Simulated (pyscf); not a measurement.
Single points on ωB97X-D3(BJ)/def2-SVP structures (PySCF, gas phase).

For HO–Si(F)(O–SiH₃)–O–SiH₃ (SMILES O[Si](F)(O[SiH3])O[SiH3]) + HF (SMILES F) + HF (SMILES F) → F–Si(F)(O–SiH₃)–O–SiH₃ (SMILES F[Si](F)(O[SiH3])O[SiH3]) + H₂O (SMILES O) + HF (SMILES F), a multi-bond step (singlet surface; O–Si, F–H, F–H broken, F–Si, H–O, F–H formed), PBE/def2-TZVP gives ΔE‡ = -6.7 kcal/mol and ΔE = -9.0 kcal/mol (zero: the separated reactants). In which direction and how far do PBE0-D3(BJ)/def2-TZVP, M06-2X/def2-TZVP, ωB97M-D3(BJ)/def2-TZVP move these?

PBE0-D3(BJ): ΔE‡ = -5.4 kcal/mol, ΔE = -8.6 kcal/mol; M06-2X: ΔE‡ = -5.7 kcal/mol, ΔE = -8.6 kcal/mol; ωB97M-D3(BJ): ΔE‡ = -3.0 kcal/mol, ΔE = -9.0 kcal/mol. PBE's barrier lies under all of them, by 1.0 to 3.8 kcal/mol. Its reaction energy matches one of them and lies within 0.4 kcal/mol of the others. On the reactant side the descent ends in a bound adduct, 17.3 kcal/mol under the separated species and 14.7 kcal/mol under the saddle at ωB97X-D3(BJ)/def2-TZVP. On the product side the descent ends in an adduct with a O–Si contact (not fully relaxed), 7.4 kcal/mol under the separated species and 13.1 kcal/mol under the saddle at ωB97X-D3(BJ)/def2-TZVP. At PBE, PBE0-D3(BJ), M06-2X, ωB97M-D3(BJ) the saddle lies under the separated reactants, which points to a path from their complex (located at ωB97X-D3(BJ) alone). What is counted as broken (O–Si) persists as a longer contact in the product adduct; parting that adduct is a step of its own. This is the saddle that the search found; another between the same sides may lie lower.
